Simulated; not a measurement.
A made-up structure of C₂H₃OS (charge +1), singlet:

```xyz
7
angstrom
O -1.4691 -0.7110 -0.4818
C -0.3253 -0.3619 -0.0336
C 0.5564 -0.2748 0.8931
S 1.1140 0.6539 -0.5447
H -1.0578 -0.7050 0.6514
H 0.9736 -0.4899 1.8636
H 0.6943 1.9183 -0.2477
```

It is relaxed with PBE-D4/def2-SVP and then PBE0-D4/def2-TZVP. Atoms count as bonded within 1.22 times the sum of their covalent radii (H–H: 0.88 Å). The end point is not checked to be a true minimum.

**Question.** Does its bonding change? (A judgement: the text doesn't fix the answer.)

**Answer.** Computed: Yes. Formed: O1–H5; broken: C2–H5.

Where it ends: The first stage lowers the energy by 3.62 eV in 13 steps. It ends as C₂H₃OS ([OH][C]1[CH][SH]1), total charge +1:
```csv
atom,x (Å),y (Å),z (Å)
O1,-1.4088,-0.5251,-0.2778
C2,-0.2383,-0.2495,0.1574
C3,0.7770,-0.2203,0.9466
S4,1.1358,0.6369,-0.5972
H5,-1.9170,-1.0919,0.3282
H6,1.3314,-0.4477,1.8424
H7,0.8059,1.9271,-0.2994
```

Labels in which every atom is bracketed show which atoms are joined, not bond orders.

For scale, one of the runs: PBE0-D4/def2-TZVP relaxation, 148 basis functions, launched by `dft run in.yaml --threads 2 --pin off --events-out ev --progress --plain --max-ram 4352MiB`. The run took about 20 s on 2 CPU threads of an Arm Neoverse V2 (shared host).
